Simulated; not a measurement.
For chalcopyrite AgAlS₂, PBE-D3(BJ) (plane waves, PAW) gives:

* **lattice constant a**: 5.680 Å
* **c axis length**: 10.326 Å
* **cohesive energy**: 4.11 eV/atom

Question: What does r²SCAN+rVV10 (plane waves, PAW) give for the same quantities?

Answer: 
- lattice constant a: 5.708 Å (rises by 0.5 %)
- lattice parameter c: 10.293 Å (drops by 0.3 %)
- cohesive energy: 4.16 eV/atom (goes up by 0.05 eV/atom)

Changes are worked out from the printed values.

Unless a cell is named, each level is at its own relaxed cell (PBE-D3(BJ) 20.82, r²SCAN+rVV10 20.96 Å³/atom).

The program's density-functional and Hartree–Fock values are scalar-relativistic unless marked +SOC, with PAW data made under PBE.
